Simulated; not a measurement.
The input, for the program:

```yaml
crystal:
  periodic: [false, false, false]
  atoms:
    - {symbol: Al, position_ang: [0.000000, 0.000000, 2.346363]}
    - {symbol: Ga, position_ang: [0.000000, 0.000000, -0.342375]}
    - {symbol: O, position_ang: [0.000000, 0.000000, -2.003988]}
basis:
  gaussian: {orbitals: cc-pVDZ}
magnetization: {spin_polarized: true, initial_magnetization: 2}
hamiltonian: {xc: {name: PBE0}}
output: {orbitals: {seedname: orbitals}}
```

```sh
$ dft run in.yaml --threads 1 --pin off --events-out ev --progress --plain --max-ram 4096MiB --backend cpu
```

Output:

```
636 factors; integrals over basis functions are off by at most 5.7e-4 eV
mean field evaluation 1: about -60994.5347 eV, gradient 4.8e1 eV
mean field evaluation 2: about -60736.2728 eV, gradient 1.3e2 eV
mean field evaluation 4: about -60978.9953 eV, gradient 6.1e1 eV
mean field evaluation 8: about -61005.3353 eV, gradient 4.3e-1 eV
mean field evaluation 16: about -61005.3618 eV, gradient 8.0e-3 eV
mean field evaluation 32: about -61006.1694 eV, gradient 2.6e-3 eV
mean field -61006.16937182 eV, -2241.9353729477 hartree, gradient 1.8e-5 eV, S^2 2.018134; 4 other end points of the search recorded, 0 dependent functions left out
reference -61006.16939863 eV, -2241.9353739327 hartree; 27, 25 occupied and 32, 34 virtual orbitals, 636 factors
Total energy: -61006.16939863 eV, -2241.9353739327 hartree
```

Ran on 1 thread of AMD EPYC 7R13, shared host: 5.5 s wall, 0.19 GiB peak host memory.
